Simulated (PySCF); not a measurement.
Isomers of C5H7O (doublet state), one GFN2-xTB conformer each. Single-point energies are computed at B3LYP/pcH-1 (PySCF, gas phase, no added dispersion term), electronic only. GFN2-xTB treats the open shell by occupation alone, and not every SCF solution was tested for stability.

Question: Rank them by B3LYP/pcH-1 energy, lowest first (kcal/mol).
A. `[OH:1][CH2:2][CH2:3][C:4]1=[CH:5][CH:6]1` (doublet state) with H–O1–C2–C3 57°, O1–C2–C3–C4 -67°, C2–C3–C4–C5 80°
B. `[CH]1COC12CC2` [radical]
C. `[OH:1][CH:2][CH2:3][C:4]1=[CH:5][CH2:6]1` (doublet state) with H–O1–C2–C3 -19°, O1–C2–C3–C4 -75°, C2–C3–C4–C5 -87°
D. `[OH:1][CH2:2][CH2:3][C:4]1=[C:5][CH2:6]1` (doublet state) with H–O1–C2–C3 -59°, O1–C2–C3–C4 64°, C2–C3–C4–C5 -3°
E. `[OH:1][C:2]12[CH2:3][C:4]([CH2:5]1)[CH2:6]2` (doublet state) with H–O1–C2–C3 61°
F. `[CH]1C[C@]12CCO2` [radical]
G. `CC1=CC[CH]O1` [radical]
H. `[O:1]=[C:2][CH:3]1[CH2:4][CH2:5][CH2:6]1` (doublet state) with O1–C2–C3–C4 11°, C2–C3–C4–C5 129°, C3–C4–C5–C6 -10°, C4–C5–C6–C3 10°, C2–C3–C6–C5 -132°

Answer: G (0.0), H (4.0), B (40.5), F (49.5), C (50.0), A (53.4), E (55.8), D (61.3).

As drawn, the highest has a three-membered ring and an O–H bond, which the lowest lacks. Neighbours under 5.0 kcal/mol apart (CC1=CC[CH]O1 and O=[C]C1CCC1; [CH]1C[C@]12CCO2 and O[CH]CC1=CC1; O[CH]CC1=CC1 and OCCC1=C[CH]1; OCCC1=C[CH]1 and OC12C[C](C1)C2) can change places with a better method, another conformer or zero-point energy. GFN2-xTB itself gives, in the same order: 0.0, 15.7, 30.6, 42.6, 60.1, 69.8, 50.1, 76.2. Both levels put the same isomer lowest; measured from each level's own lowest isomer, the values differ by up to 16.4 kcal/mol (OCCC1=C[CH]1: 69.8 against 53.4).

Cost: 8 timed runs behind this (inputs of 13 atoms) needed 30 to 79 s of wall time each (median 39 s), on one thread of various AMD EPYC and Arm Neoverse processors (where recorded). Some hosts were shared, so the times are rough.
